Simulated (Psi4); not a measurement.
# HF/3-21G run of Si3H8 (trisilane)

What is the vertical singlet–triplet gap of Si3H8 (trisilane) at HF/3-21G? 

Program for the calculation: Psi4 1.11.

2 further runs of the same task are left out: 2 set aside as unsound or not needed.

**1. The system as given**

Si3H8: 11 atoms, total charge 0, spin state singlet. SMILES: `[SiH3][SiH2][SiH3]`. Geometry: relaxed at PBE0-D4/def2-TZVP.

Bond lengths: Si1–Si2 2.338 Å, Si2–Si3 2.338 Å, Si1–H4 1.488 Å, Si1–H5 1.488 Å, Si1–H6 1.488 Å, Si2–H7 1.490 Å, Si2–H8 1.490 Å, Si3–H9 1.488 Å, Si3–H10 1.488 Å, Si3–H11 1.488 Å. Some angles: Si1–Si2–Si3 110.4°, Si1–Si2–H7 109.6°, Si1–Si2–H8 109.6°, Si3–Si2–H7 109.6°, Si3–Si2–H8 109.6°, Si2–Si1–H4 111.2°, Si2–Si1–H5 109.8°, Si2–Si1–H6 109.8°, Si2–Si3–H9 109.8°, Si2–Si3–H10 109.8°.

**2. The energy at HF/3-21G**

h8si3.json reads:

```json
{
  "schema_name": "qcschema_input",
  "schema_version": 1,
  "molecule": {
    "schema_name": "qcschema_molecule",
    "schema_version": 2,
    "symbols": ["Si", "Si", "Si", "H", "H", "H", "H", "H", "H", "H", "H"],
    "geometry": [-2.4426033, 2.58274539, -0.99261644, -0.87413061, -1.5255759, -0.55996365, 3.08390075, -1.46340391, 1.40359408, -4.96213734, 2.58461622, -2.23955222, -0.66901974, 4.12043443, -2.53992419, -2.688211, 3.77962232, 1.53944649, -0.64893195, -2.72150798, -3.0994532, -2.66523193, -3.0628681, 0.97583567, 2.86473032, -0.29279417, 3.95034018, 4.88271216, 0.0600555, -0.12859586, 4.11886596, -4.0613238, 1.69087024],
    "molecular_charge": 0,
    "molecular_multiplicity": 1,
    "fix_symmetry": "c1",
    "fix_com": true,
    "fix_orientation": true
  },
  "driver": "energy",
  "model": {
    "method": "hf",
    "basis": "3-21G"
  },
  "keywords": {
    "puream": true,
    "e_convergence": 1e-09,
    "d_convergence": 1e-08,
    "scf_type": "pk",
    "scf_properties": ["DIPOLE", "QUADRUPOLE", "LOWDIN_CHARGES"]
  }
}
```

Started as:

```bash
$ psi4 --qcschema h8si3.json -n 1 --memory 2200MB
```

stdout:

```text
[...]
  Running in c1 symmetry.
[...]
  Nuclear repulsion =  193.117837226625340
[...]
  Multiplicity = 1
[...]
  Nalpha       = 25
  Nbeta        = 25
[...]
    Number of basis functions: 55
[...]
   @RHF iter   1:  -866.77230601912640   -8.42065e-01   2.51790e-03 DIIS/ADIIS
[...]
   @RHF iter   9:  -866.79879358216328    2.27374e-13   1.59270e-09 DIIS
[...]
    Orbital Energies [Eh]
    ---------------------
    Doubly Occupied:
       1A    -68.289865     2A    -68.289835     3A    -68.284167
       4A     -6.106735     5A     -6.106336     6A     -6.102691
       7A     -4.201895     8A     -4.201841     9A     -4.201626
      10A     -4.201569    11A     -4.201532    12A     -4.201499
      13A     -4.197848    14A     -4.197572    15A     -4.197299
      16A     -0.790252    17A     -0.732405    18A     -0.665682
      19A     -0.513280    20A     -0.497891    21A     -0.485315
      22A     -0.484224    23A     -0.464495    24A     -0.423021
      25A     -0.386797
[...]
  @RHF Final Energy:  -866.79879358216328
   => Energetics <=
    Nuclear Repulsion Energy =            193.1178372266253405
    One-Electron Energy =               -1586.9819193343948882
    Two-Electron Energy =                 527.0652885256062063
    Total Energy =                       -866.7987935821632846
[...]
 Multipole Moments:
 ------------------------------------------------------------------------------------
     Multipole            Electronic (a.u.)      Nuclear  (a.u.)        Total (a.u.)
 ------------------------------------------------------------------------------------
 L = 1.  Multiply by 2.5417464519 to convert [e a0] to [Debye]
 Dipole X            :          3.0171169           -3.0268878           -0.0097708
 Dipole Y            :          5.2640367           -5.2810475           -0.0170107
 Dipole Z            :          1.9306434           -1.9368370           -0.0061936
 Magnitude           :                                                    0.0205717
 L = 2.  Multiply by 1.3450342976 to convert [e a0^2] to [Debye ang]
 Quadrupole XX       :       -353.3977949          316.2060879          -37.1917070
 Quadrupole XY       :        166.0309700         -165.9194299            0.1115401
[...]
```

The result, in JSON:

```text
{
 "driver": "energy",
 "model": {
  "method": "hf",
  "basis": "3-21G"
 },
 "success": true,
 "return_result": -866.7987935821633,
 "properties": {
  "calcinfo_nbasis": 55,
  "calcinfo_nmo": 55,
  "calcinfo_nalpha": 25,
  "calcinfo_nbeta": 25,
  "calcinfo_natom": 11,
  "nuclear_repulsion_energy": 193.11783722662534,
  "return_energy": -866.7987935821633,
  "scf_one_electron_energy": -1586.981919334395,
  "scf_two_electron_energy": 527.0652885256062,
  "scf_dipole_moment": [-0.009770821742831615, -0.017010731316805305, -0.006193587188373817],
  "scf_total_energy": -866.7987935821633,
  "scf_iterations": 9
 }
}
```

Run time: 4.2 s. Hardware: 1 thread of Intel Xeon Platinum 8175M at 2.50GHz (Skylake/Cascade Lake), shared host; peak memory 0.2 GiB.

**3. The triplet**

input.dat reads:

```
memory 2200 MB

molecule {
  0 3
  Si    -2.44260330     2.58274539    -0.99261644
  Si    -0.87413061    -1.52557590    -0.55996365
  Si     3.08390075    -1.46340391     1.40359408
  H     -4.96213734     2.58461622    -2.23955222
  H     -0.66901974     4.12043443    -2.53992419
  H     -2.68821100     3.77962232     1.53944649
  H     -0.64893195    -2.72150798    -3.09945320
  H     -2.66523193    -3.06286810     0.97583567
  H      2.86473032    -0.29279417     3.95034018
  H      4.88271216     0.06005550    -0.12859586
  H      4.11886596    -4.06132380     1.69087024
  units au
  symmetry c1
}

set basis 3-21G
set reference uhf
set puream true
set e_convergence 1e-09
set d_convergence 1e-08
set scf_type pk
set maxiter 100

E, wfn = energy("hf", return_wfn=True)
```

Started as:

```bash
$ psi4 -i input.dat -o output.dat -n 1
```

output.dat:

```text
[...]
  Running in c1 symmetry.
[...]
  Nuclear repulsion =  193.117837226625369
[...]
  Multiplicity = 3
[...]
  Nalpha       = 26
  Nbeta        = 24
[...]
    Number of basis functions: 55
[...]
   @UHF iter   1:  -866.50175073256253   -5.71510e-01   2.67553e-03 ADIIS/DIIS
[...]
   @UHF iter  20:  -866.53979696562260    0.00000e+00   8.96751e-09 DIIS
[...]
   @S^2 Observed:                2.014190254E+00
[...]
    Orbital Energies [Eh]
    ---------------------
    Alpha Occupied:
       1A    -68.311372     2A    -68.307315     3A    -68.307276
       4A     -6.133237     5A     -6.125472     6A     -6.124930
       7A     -4.231174     8A     -4.225181     9A     -4.225175
      10A     -4.224748    11A     -4.222831    12A     -4.217665
      13A     -4.217624    14A     -4.217206    15A     -4.217082
      16A     -0.836058    17A     -0.764261    18A     -0.694917
      19A     -0.531212    20A     -0.522321    21A     -0.503782
      22A     -0.495768    23A     -0.478337    24A     -0.457265
      25A     -0.450841    26A     -0.114839
    Alpha Virtual:
[...]
  @UHF Final Energy:  -866.53979696562260
   => Energetics <=
    Nuclear Repulsion Energy =            193.1178372266253689
    One-Electron Energy =               -1585.9598215644873562
    Two-Electron Energy =                 526.3021873722393593
    Total Energy =                       -866.5397969656225996
  UHF NO Occupations:
  HONO-2 :   24  A 1.9983031
  HONO-1 :   25  A 1.0000000
[...]
 Multipole Moments:
 ------------------------------------------------------------------------------------
     Multipole            Electronic (a.u.)      Nuclear  (a.u.)        Total (a.u.)
 ------------------------------------------------------------------------------------
 L = 1.  Multiply by 2.5417464519 to convert [e a0] to [Debye]
 Dipole X            :         -0.3740776            0.3860525            0.0119750
 Dipole Y            :         -0.6527779            0.6736078            0.0208299
 Dipole Z            :         -0.2394154            0.2470364            0.0076210
 Magnitude           :                                                    0.0252064
[...]
```

It took 4.5 s on 1 thread of Intel Xeon Platinum 8175M at 2.50GHz (Skylake/Cascade Lake), shared host; peak memory 0.2 GiB.

**4. What came out**

Level: HF/3-21G.

```
                                        quantity          value
                           singlet: total energy  -866.79879 Eh
                          singlet: dipole moment         0.05 D
                            singlet: HOMO energy      -10.53 eV
                            singlet: LUMO energy        3.30 eV
                          singlet: HOMO–LUMO gap       13.82 eV
                           triplet: total energy  -866.53980 Eh
                          triplet: dipole moment         0.06 D
     triplet: HOMO energy (highest over α and β)       -3.12 eV
                                   triplet: ⟨S²⟩          2.014
vertical energy of the triplet above the singlet       7.048 eV
```

In words: At this shape the triplet lies 7.05 eV (163 kcal/mol) above the singlet.
